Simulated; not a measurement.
# C2H2F4 (SMILES FCC(F)(F)F): B3LYP/6-31G(d) (Cartesian functions)

What is the vertical ionisation energy of C2H2F4 at B3LYP/6-31G* (Cartesian functions)? 

Program for the calculation: unnamed code.

## 1. The molecule

C2H2F4 has 8 atoms, charge 0, and is taken as a singlet. As SMILES, `FCC(F)(F)F`. Geometry: relaxed at PBE0-D4/def2-TZVP.

Bond lengths: F1–C2 1.364 Å, C2–C3 1.514 Å, C3–F4 1.332 Å, C3–F5 1.339 Å, C3–F6 1.332 Å, C2–H7 1.092 Å, C2–H8 1.092 Å. Some angles: F1–C2–C3 109.8°, C2–C3–F4 111.9°, C2–C3–F5 108.9°, C2–C3–F6 111.9°, F4–C3–F5 108.1°, F4–C3–F6 107.9°, F5–C3–F6 108.1°, F1–C2–H7 109.7°, F1–C2–H8 109.7°, C3–C2–H7 108.6°.

## 2. The energy at B3LYP/6-31G(d) (Cartesian functions)

Input file molecule.yaml:

```yaml
crystal:
  periodic: [false, false, false]
  atoms:
    - symbol: F
      position_ang: [-0.224600, -1.506500, 0.915200]
    - symbol: C
      position_ang: [-0.211200, -0.737800, -0.211700]
    - symbol: C
      position_ang: [0.211200, 0.674300, 0.135500]
    - symbol: F
      position_ang: [1.434400, 0.711300, 0.662400]
    - symbol: F
      position_ang: [0.217100, 1.411800, -0.982100]
    - symbol: F
      position_ang: [-0.624600, 1.243600, 1.002900]
    - symbol: H
      position_ang: [0.502000, -1.148600, -0.930100]
    - symbol: H
      position_ang: [-1.212300, -0.705100, -0.647900]
basis:
  gaussian: {orbitals: "6-31G*"}
hamiltonian: {xc: {name: B3LYP}}
accuracy: high
output: {orbitals: {seedname: orbitals}}
```

Launch:

```bash
dft run molecule.yaml --threads 1 --pin off --max-ram 3480MiB --events-out events.jsonl --progress --plain --runs-dir runs
```

Output:

```text
Warning: RAYON_NUM_THREADS=1 ignored (pool sized by the plan → 1); use --threads N
Functional definition: B3LYP
  name "B3LYP"
  parameter a0 = 0.2
  parameter ax = 0.72
  parameter ac = 0.81
  exchange = (1 - a0 - ax)*slater_x + ax*b88_x + a0*exact_x
  correlation = (1 - ac)*vwn_rpa_c + ac*lyp_c
2088 factors; integrals over basis functions are off by at most 2.9e-9 eV
mean field evaluation 1: about -12970.6163 eV, gradient 4.4e1 eV
mean field evaluation 2: about -12968.7068 eV, gradient 5.8e1 eV
mean field evaluation 4: about -12973.4838 eV, gradient 1.6e0 eV
mean field evaluation 8: about -12973.5814 eV, gradient 1.4e-1 eV
mean field evaluation 16: about -12973.5814 eV, gradient 5.1e-5 eV
mean field -12973.58142878 eV, -476.7703236983 hartree, gradient 2.1e-8 eV, S^2 0.000000; 0 other end points of the search recorded, 0 dependent functions left out
reference -12973.58145351 eV, -476.7703246070 hartree; 25, 25 occupied and 69, 69 virtual orbitals, 2088 factors
Total energy: -12973.58145351 eV, -476.7703246070 hartree
```

Wall time 9.3 s (1 thread of Arm Neoverse V1, shared host); peak memory 0.33 GiB.

## 3. The doublet cation, same level

Input file molecule.yaml:

```yaml
crystal:
  periodic: [false, false, false]
  atoms:
    - {symbol: F, position_ang: [-0.224600, -1.506500, 0.915200]}
    - {symbol: C, position_ang: [-0.211200, -0.737800, -0.211700]}
    - {symbol: C, position_ang: [0.211200, 0.674300, 0.135500]}
    - {symbol: F, position_ang: [1.434400, 0.711300, 0.662400]}
    - {symbol: F, position_ang: [0.217100, 1.411800, -0.982100]}
    - {symbol: F, position_ang: [-0.624600, 1.243600, 1.002900]}
    - {symbol: H, position_ang: [0.502000, -1.148600, -0.930100]}
    - {symbol: H, position_ang: [-1.212300, -0.705100, -0.647900]}
basis:
  gaussian:
    orbitals: "6-31G*"
total_charge: 1
magnetization:
  spin_polarized: true
  initial_magnetization: 1
hamiltonian:
  xc: {name: B3LYP}
accuracy: high
output:
  orbitals: {seedname: orbitals}
```

Launch:

```bash
dft run molecule.yaml --threads 1 --pin off --max-ram 3480MiB --events-out events.jsonl --progress --plain --runs-dir runs
```

Output, cut to the lines that bear on the results:

```text
Warning: RAYON_NUM_THREADS=1 ignored (pool sized by the plan → 1); use --threads N
[... 7 set-up lines as earlier in the session ...]
2088 factors; integrals over basis functions are off by at most 2.9e-9 eV
mean field evaluation 1: about -12954.5154 eV, gradient 4.4e1 eV
mean field evaluation 2: about -12940.8967 eV, gradient 7.8e1 eV
mean field evaluation 4: about -12960.0173 eV, gradient 7.8e0 eV
mean field evaluation 8: about -12960.3172 eV, gradient 1.1e0 eV
mean field evaluation 16: about -12960.4104 eV, gradient 2.2e-2 eV
mean field evaluation 32: about -12960.4736 eV, gradient 7.1e0 eV
mean field -12960.94950638 eV, -476.3061091123 hartree, gradient 3.2e-8 eV, S^2 0.752695; 4 other end points of the search recorded, 0 dependent functions left out
reference -12960.94953051 eV, -476.3061099992 hartree; 25, 24 occupied and 69, 70 virtual orbitals, 2088 factors
Total energy: -12960.94953051 eV, -476.3061099992 hartree
```

Wall time 26 s (1 thread of Arm Neoverse V1, shared host); peak memory 0.47 GiB.

## 4. Summary of results

At B3LYP/6-31G* (Cartesian functions):

```
                                          quantity          value
                      singlet C2H2F4: total energy  -476.77032 Eh
                       singlet C2H2F4: HOMO energy       -9.67 eV
                       singlet C2H2F4: LUMO energy        2.09 eV
                     singlet C2H2F4: HOMO–LUMO gap       11.76 eV
                      doublet cation: total energy  -476.30611 Eh
doublet cation: HOMO energy (highest over α and β)      -17.88 eV
 doublet cation: LUMO energy (lowest over α and β)      -15.56 eV
                              doublet cation: ⟨S²⟩          0.753
vertical ionisation energy (to the doublet cation)      12.632 eV
```

What this shows: Removing an electron at fixed nuclei costs 12.63 eV (291 kcal/mol). −ε(HOMO) before ionisation, 9.67 eV, is 2.96 eV below this ionisation energy.
